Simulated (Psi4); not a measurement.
**U-wB97X-D/6-311+G(d,p) (sweep point 7) run of NH2 (SMILES [NH2])**

What is the vertical ionisation energy of NH2 at U-wB97X-D/6-311+G** (sweep point 7)? 

The results are computed with Psi4 1.11.

### 1 The molecule

The species is NH2 (3 atoms), meant as a doublet with charge 0. SMILES: `[NH2]`. Geometry: relaxed at GFN2-xTB.

Bond lengths: N1–H2 1.014 Å, N1–H3 1.014 Å. Angles: H2–N1–H3 110.0°.

### 2 A single-point energy at U-wB97X-D/6-311+G(d,p) (sweep point 7)

The input, job.inp:

```
memory 1600 MB

molecule molecule1 {
  0 2
  N      0.307180    -0.182210     0.151440
  H      0.155580     0.820260     0.174790
  H     -0.462760    -0.638040    -0.326220
  symmetry c1
}

set basis 6-311+G**
set reference uks
set puream true
set scf_type pk
set dft_radial_points 99
set dft_spherical_points 590
set maxiter 150

E, wfn = energy("wb97x-d", return_wfn=True)
print_variables()
```

Started as:

```sh
$ psi4 job.inp job.out -n 1
```

job.out (excerpt; [...] marks lines left out):

```text
[...]
  Running in c1 symmetry.
[...]
  Nuclear repulsion =    7.623248640330202
[...]
  Multiplicity = 2
[...]
  Nalpha       = 5
  Nbeta        = 4
[...]
    Number of basis functions: 34
[...]
   @UKS iter   1:   -55.79431676880219   -4.97428e-01   1.25558e-02 DIIS/ADIIS
[...]
   @UKS iter   8:   -55.87501620650533   -7.62789e-09   3.58457e-07 DIIS
[...]
   @S^2 Observed:                7.533922655E-01
[...]
    Orbital Energies [Eh]
    ---------------------
    Alpha Occupied:
       1A    -14.459753     2A     -0.961688     3A     -0.582657
       4A     -0.409785     5A     -0.405320
    Alpha Virtual:
       6A      0.093269     7A      0.155731     8A      0.172769
       9A      0.183468    10A      0.229688    11A      0.238323
      12A      0.576408    13A      0.616523    14A      0.793765
      15A      0.805441    16A      0.823437    17A      0.989496
      18A      1.249069    19A      1.331623    20A      1.461358
      21A      1.644126    22A      1.984453    23A      1.995517
      24A      2.349109    25A      2.448222    26A      2.495808
[...]
  @UKS Final Energy:   -55.87501620650533
   => Energetics <=
    Nuclear Repulsion Energy =              7.6232486403302024
    One-Electron Energy =                 -90.3536772186617014
    Two-Electron Energy =                  32.0638930602686756
    DFT Exchange-Correlation Energy =      -5.2084348163106222
    Empirical Dispersion Energy =          -0.0000458721318878
    VV10 Nonlocal Energy =                  0.0000000000000000
    Total Energy =                        -55.8750162065053289
[...]
 Multipole Moments:
 ------------------------------------------------------------------------------------
     Multipole            Electronic (a.u.)      Nuclear  (a.u.)        Total (a.u.)
 ------------------------------------------------------------------------------------
 L = 1.  Multiply by 2.5417464519 to convert [e a0] to [Debye]
 Dipole X            :          0.1253948           -0.8411302           -0.7157354
 Dipole Y            :         -0.0670051            0.4500467            0.3830417
 Dipole Z            :          0.0000000            0.0000000            0.0000000
 Magnitude           :                                                    0.8117870
[...]
```

Wall time 3.9 s (1 thread of Intel Xeon 6975P-C (Granite Rapids), shared host); peak memory 0.38 GiB.

### 3 The singlet cation

The input, job.dat:

```
memory 1600 MB

molecule {
  1 1
  N      0.307180    -0.182210     0.151440
  H      0.155580     0.820260     0.174790
  H     -0.462760    -0.638040    -0.326220
  units angstrom
  symmetry c1
}

set basis 6-311+G**
set puream true
set scf_type pk
set dft_radial_points 99
set dft_spherical_points 590

result, w = energy("wb97x-d", return_wfn=True)
```

Started as:

```sh
$ psi4 -i job.dat -o job.out -n 1
```

job.out (excerpt; [...] marks lines left out):

```text
[...]
  Running in c1 symmetry.
[...]
  Nuclear repulsion =    7.623248640330202
[...]
  Multiplicity = 1
[...]
  Nalpha       = 4
  Nbeta        = 4
[...]
    Number of basis functions: 34
[...]
   @RKS iter   1:   -55.39415956859085   -9.72712e-02   4.30747e-03 DIIS/ADIIS
[...]
   @RKS iter   7:   -55.41037175592155   -1.86451e-09   1.28342e-07 DIIS
[...]
    Orbital Energies [Eh]
    ---------------------
    Doubly Occupied:
       1A    -14.978216     2A     -1.377871     3A     -1.003045
       4A     -0.828900
[...]
  @RKS Final Energy:   -55.41037175592155
   => Energetics <=
    Nuclear Repulsion Energy =              7.6232486403302024
    One-Electron Energy =                 -86.2668773723241884
    Two-Electron Energy =                  28.2463714726219699
    DFT Exchange-Correlation Energy =      -5.0130686244176426
    Empirical Dispersion Energy =          -0.0000458721318878
    VV10 Nonlocal Energy =                  0.0000000000000000
    Total Energy =                        -55.4103717559215383
[...]
 Multipole Moments:
 ------------------------------------------------------------------------------------
     Multipole            Electronic (a.u.)      Nuclear  (a.u.)        Total (a.u.)
 ------------------------------------------------------------------------------------
 L = 1.  Multiply by 2.5417464519 to convert [e a0] to [Debye]
 Dipole X            :          0.0511777           -0.8411302           -0.7899525
 Dipole Y            :         -0.0273660            0.4500467            0.4226807
 Dipole Z            :          0.0000000            0.0000000            0.0000000
 Magnitude           :                                                    0.8959263
[...]
```

Wall time 2.8 s (1 thread of Intel Xeon 6975P-C (Granite Rapids), shared host); peak memory 0.38 GiB.

### 4 Outcome

Level: U-wB97X-D/6-311+G** (sweep point 7).

```
                                          quantity         value
                         doublet NH2: total energy  -55.87502 Eh
                        doublet NH2: dipole moment        2.06 D
   doublet NH2: HOMO energy (highest over α and β)     -10.38 eV
    doublet NH2: LUMO energy (lowest over α and β)      -1.07 eV
                    doublet NH2: dispersion energy  -0.12 kJ/mol
                                 doublet NH2: ⟨S²⟩         0.753
                      singlet cation: total energy  -55.41037 Eh
                       singlet cation: HOMO energy     -22.56 eV
                       singlet cation: LUMO energy     -14.09 eV
                     singlet cation: HOMO–LUMO gap       8.47 eV
                 singlet cation: dispersion energy  -0.12 kJ/mol
vertical ionisation energy (to the singlet cation)     12.644 eV
```

In words: The vertical ionisation energy comes to 12.64 eV (292 kcal/mol). Only the singlet of the ionised species was computed; a triplet could lie lower.
